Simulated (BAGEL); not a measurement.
# C4H10O (2-butanol) at B3LYP/cc-pVDZ (density fitting with cc-pvqz-jkfit)

What is the energy change on altering one bond length of C4H10O (2-butanol) at B3LYP/cc-pVDZ (density fitting with cc-pvqz-jkfit)? 

The results are computed with BAGEL 1.2.2.

**1. The system as given**

C4H10O has 15 atoms, charge 0, and is taken as a singlet. As SMILES, `CCC(C)O`. The shape is that of a PBE0-D4/def2-TZVP optimisation. This is one conformer, not always the lowest.

Bond lengths: C1–C2 1.519 Å, C2–C3 1.522 Å, C3–C4 1.511 Å, C3–O5 1.419 Å, C1–H6 1.092 Å, C1–H7 1.094 Å, C1–H8 1.094 Å, C2–H9 1.096 Å, C2–H10 1.095 Å, C3–H11 1.103 Å, C4–H12 1.093 Å, C4–H13 1.092 Å, C4–H14 1.091 Å, O5–H15 0.960 Å. Some angles: C1–C2–C3 113.7°, C2–C3–C4 112.1°, C2–C3–O5 111.8°, C4–C3–O5 106.6°, C1–C2–H9 110.1°, C1–C2–H10 109.5°, C3–C2–H9 108.3°, C3–C2–H10 108.1°, C2–C1–H6 111.3°, C2–C1–H7 111.3°.

**2. The energy at B3LYP/cc-pVDZ (density fitting with cc-pvqz-jkfit)**

Input file input.json:

```json
{ "bagel": [

{
  "title": "molecule",
  "basis": "cc-pvdz.json",
  "df_basis": "cc-pvqz-jkfit",
  "angstrom": true,
  "geometry": [
    { "atom": "C", "xyz": [      -0.341680,       1.889820,       0.148840 ] },
    { "atom": "C", "xyz": [       0.246250,       0.555410,       0.574300 ] },
    { "atom": "C", "xyz": [       0.032720,      -0.557700,      -0.441620 ] },
    { "atom": "C", "xyz": [       0.638430,      -1.865130,       0.011870 ] },
    { "atom": "O", "xyz": [      -1.345840,      -0.807320,      -0.668040 ] },
    { "atom": "H", "xyz": [      -0.112200,       2.673510,       0.873520 ] },
    { "atom": "H", "xyz": [       0.056600,       2.209210,      -0.819210 ] },
    { "atom": "H", "xyz": [      -1.431990,       1.846250,       0.069360 ] },
    { "atom": "H", "xyz": [      -0.189870,       0.239360,       1.528330 ] },
    { "atom": "H", "xyz": [       1.323680,       0.665300,       0.738080 ] },
    { "atom": "H", "xyz": [       0.507880,      -0.255170,      -1.389540 ] },
    { "atom": "H", "xyz": [       0.176750,      -2.188110,       0.948290 ] },
    { "atom": "H", "xyz": [       1.713180,      -1.758160,       0.172670 ] },
    { "atom": "H", "xyz": [       0.473090,      -2.642210,      -0.735990 ] },
    { "atom": "H", "xyz": [      -1.747030,      -0.005060,      -1.010840 ] }
  ]
},

{ "title": "ks", "xc_func": "b3lyp", "charge": 0 },

{ "title": "print", "file": "orbitals.molden", "orbitals": true }

]}
```

The basis set cc-pVDZ is read from a file made from the Basis Set Exchange's data (not shown).

The run is started by

```bash
$ BAGEL_NUM_THREADS=1 BAGEL input.json > input.out
```

Log:

```text
* using 1 threads per process

  ===============================================================
  ===============================================================

  *** Geometry ***

  { "atom" : "C", "xyz" : [     -0.645682,      3.571242,      0.281267 ] },
  { "atom" : "C", "xyz" : [      0.465345,      1.049573,      1.085270 ] },
  { "atom" : "C", "xyz" : [      0.061832,     -1.053900,     -0.834541 ] },
  { "atom" : "C", "xyz" : [      1.206458,     -3.524585,      0.022431 ] },
  { "atom" : "O", "xyz" : [     -2.543269,     -1.525614,     -1.262413 ] },
  { "atom" : "H", "xyz" : [     -0.212027,      5.052202,      1.650714 ] },
  { "atom" : "H", "xyz" : [      0.106958,      4.174802,     -1.548083 ] },
  { "atom" : "H", "xyz" : [     -2.706069,      3.488907,      0.131071 ] },
  { "atom" : "H", "xyz" : [     -0.358802,      0.452325,      2.888125 ] },
  { "atom" : "H", "xyz" : [      2.501393,      1.257235,      1.394769 ] },
  { "atom" : "H", "xyz" : [      0.959754,     -0.482201,     -2.625850 ] },
  { "atom" : "H", "xyz" : [      0.334009,     -4.134929,      1.792008 ] },
  { "atom" : "H", "xyz" : [      3.237441,     -3.322441,      0.326299 ] },
  { "atom" : "H", "xyz" : [      0.894011,     -4.993053,     -1.390820 ] },
  { "atom" : "H", "xyz" : [     -3.301408,     -0.009562,     -1.910211 ] },

  Number of auxiliary basis functions:     1040

  Since a DF basis is specified, we compute 2- and 3-index integrals:
    o Being stored without compression. Storage requirement is 0.120 GB

  Number of basis functions:      120
  Number of electrons      :       42

    * METHOD: MOLECULE                             1.68

  *** Kohn-Sham DFT ***

    * Removing 31629 points whose weight is below 1.00e-10
    * Grid points: 191961

  === Nuclear Repulsion ===
   194.4233093076

       - DIIS with orbital gradients will be used.

  === KS iteration (b3lyp / cc-pvdz.json) ===
      0       -187.97907280          0.10424727           1.08
      1       -149.71621136          0.15957814           1.10
      2       -167.85256770          0.15513049           1.07
      3       -213.60914103          0.11756995           1.04
      4       -229.95479211          0.05379739           1.08
      5       -229.44452405          0.05995588           1.07
      6       -233.45565335          0.01416106           1.10
      7       -233.58689186          0.00892534           1.06
      8       -233.67579846          0.00139886           1.06
      9       -233.67727504          0.00045924           1.09
     10       -233.67746357          0.00013071           1.07
     11       -233.67747676          0.00003132           1.10
     12       -233.67747764          0.00000592           1.09
     13       -233.67747766          0.00000302           1.08
     14       -233.67747767          0.00000063           1.08
     15       -233.67747767          0.00000028           1.12
     16       -233.67747767          0.00000007           1.11
     17       -233.67747767          0.00000001           1.07
     18       -233.67747767          0.00000001           1.08
    * SCF iteration converged.

    * Permanent dipole moment:
           (   -0.236134,    -0.524122,     0.066253) a.u.

    * METHOD: KS                                  22.52

    * METHOD: PRINT                                0.03

  ===============================================================
```

It took 25 s on 1 thread of Arm Neoverse V1, shared host; peak memory 1 GiB.

**3. The distorted shape, same level**

Input file input.json:

```json
{ "bagel" : [

{
  "title" : "molecule",
  "basis" : "cc-pvdz.json",
  "df_basis" : "cc-pvqz-jkfit",
  "angstrom" : true,
  "geometry" : [
    { "atom" : "C", "xyz" : [      -0.911852,       1.526797,       1.286304 ] },
    { "atom" : "C", "xyz" : [      -0.323922,       0.192387,       1.711764 ] },
    { "atom" : "C", "xyz" : [      -0.537452,      -0.920723,       0.695844 ] },
    { "atom" : "C", "xyz" : [       0.068258,      -2.228153,       1.149334 ] },
    { "atom" : "O", "xyz" : [      -1.916012,      -1.170343,       0.469424 ] },
    { "atom" : "H", "xyz" : [      -0.682372,       2.310487,       2.010984 ] },
    { "atom" : "H", "xyz" : [      -0.513572,       1.846187,       0.318254 ] },
    { "atom" : "H", "xyz" : [      -2.002162,       1.483227,       1.206824 ] },
    { "atom" : "H", "xyz" : [      -0.760042,      -0.123663,       2.665794 ] },
    { "atom" : "H", "xyz" : [       0.753508,       0.302277,       1.875544 ] },
    { "atom" : "H", "xyz" : [       0.507880,      -0.255170,      -1.389540 ] },
    { "atom" : "H", "xyz" : [      -0.393422,      -2.551133,       2.085754 ] },
    { "atom" : "H", "xyz" : [       1.143008,      -2.121183,       1.310134 ] },
    { "atom" : "H", "xyz" : [      -0.097082,      -3.005233,       0.401474 ] },
    { "atom" : "H", "xyz" : [      -2.317202,      -0.368083,       0.126624 ] }
  ]
},

{
  "title" : "ks",
  "xc_func" : "b3lyp",
  "charge" : 0
},

{
  "title" : "print",
  "file" : "orbitals.molden",
  "orbitals" : true
}

]}
```

The basis set cc-pVDZ is read from a file made from the Basis Set Exchange's data (not shown).

The run is started by

```bash
$ BAGEL_NUM_THREADS=1 BAGEL input.json > input.out
```

Log:

```text
* using 1 threads per process

  ===============================================================
  ===============================================================

  *** Geometry ***

  { "atom" : "C", "xyz" : [     -1.723151,      2.885228,      2.430762 ] },
  { "atom" : "C", "xyz" : [     -0.612124,      0.363559,      3.234765 ] },
  { "atom" : "C", "xyz" : [     -1.015637,     -1.739914,      1.314955 ] },
  { "atom" : "C", "xyz" : [      0.128989,     -4.210599,      2.171926 ] },
  { "atom" : "O", "xyz" : [     -3.620738,     -2.211628,      0.887083 ] },
  { "atom" : "H", "xyz" : [     -1.289496,      4.366188,      3.800209 ] },
  { "atom" : "H", "xyz" : [     -0.970510,      3.488788,      0.601413 ] },
  { "atom" : "H", "xyz" : [     -3.783538,      2.802893,      2.280567 ] },
  { "atom" : "H", "xyz" : [     -1.436271,     -0.233689,      5.037621 ] },
  { "atom" : "H", "xyz" : [      1.423924,      0.571221,      3.544264 ] },
  { "atom" : "H", "xyz" : [      0.959754,     -0.482201,     -2.625850 ] },
  { "atom" : "H", "xyz" : [     -0.743460,     -4.820943,      3.941504 ] },
  { "atom" : "H", "xyz" : [      2.159972,     -4.008455,      2.475794 ] },
  { "atom" : "H", "xyz" : [     -0.183458,     -5.679067,      0.758676 ] },
  { "atom" : "H", "xyz" : [     -4.378877,     -0.695576,      0.239285 ] },

  Number of auxiliary basis functions:     1040

  Since a DF basis is specified, we compute 2- and 3-index integrals:
    o Being stored without compression. Storage requirement is 0.120 GB

  Number of basis functions:      120
  Number of electrons      :       42

    * METHOD: MOLECULE                             1.68

  *** Kohn-Sham DFT ***

    * Removing 30325 points whose weight is below 1.00e-10
    * Grid points: 193265

  === Nuclear Repulsion ===
   190.4703203973

       - DIIS with orbital gradients will be used.

  === KS iteration (b3lyp / cc-pvdz.json) ===
      0       -187.77986578          0.09781219           1.12
      1       -147.58320795          0.15531157           1.04
      2       -168.15586044          0.14564320           1.05
      3       -206.21821031          0.14260606           1.08
      4       -229.30742126          0.05619229           1.08
      5       -223.69557752          0.08614024           1.05
      6       -233.25044522          0.01669409           1.08
      7       -233.04998137          0.02002760           1.05
      8       -233.35647714          0.01057394           1.07
      9       -233.46180158          0.00664953           1.10
     10       -233.52544376          0.00242994           1.07
     11       -233.53199058          0.00035056           1.07
     12       -233.53208590          0.00018291           1.10
     13       -233.53211501          0.00007340           1.09
     14       -233.53211645          0.00005922           1.11
     15       -233.53212132          0.00001885           1.08
     16       -233.53212160          0.00000883           1.06
     17       -233.53212171          0.00000296           1.10
     18       -233.53212172          0.00000118           1.11
     19       -233.53212172          0.00000061           1.07
     20       -233.53212172          0.00000006           1.08
     21       -233.53212172          0.00000005           1.09
     22       -233.53212172          0.00000001           1.08
    * SCF iteration converged.

    * Permanent dipole moment:
           (    0.370891,    -0.208550,    -0.988396) a.u.

    * METHOD: KS                                  26.82

    * METHOD: PRINT                                0.03

  ===============================================================
```

Wall time 29 s (1 thread of Arm Neoverse V1, shared host); peak memory 1 GiB.

**4. Summary of results**

At B3LYP/cc-pVDZ (density fitting with cc-pvqz-jkfit):

```
                                                          quantity          value
                                         first shape: total energy  -233.67748 Eh
                                        first shape: dipole moment         1.47 D
                                          first shape: HOMO energy       -7.12 eV
                                          first shape: LUMO energy        1.31 eV
                                        first shape: HOMO–LUMO gap        8.43 eV
                                     distorted shape: total energy  -233.53212 Eh
                                    distorted shape: dipole moment         2.74 D
                                      distorted shape: HOMO energy       -5.88 eV
                                      distorted shape: LUMO energy       -2.42 eV
                                    distorted shape: HOMO–LUMO gap        3.47 eV
energy change with the C3–H11 bond stretched from 1.103 to 2.426 Å       3.955 eV
```

One bond (distorted shape) is far stretched, which a spin-restricted single reference describes badly; a broken-symmetry solution may lie lower. With the C3–H11 bond stretched from 1.103 to 2.426 Å the energy rises by 3.96 eV (382 kJ/mol). The first shape isn't relaxed at this level, so the change isn't measured from a minimum. A restricted reference can't describe the breaking bond well at this length.
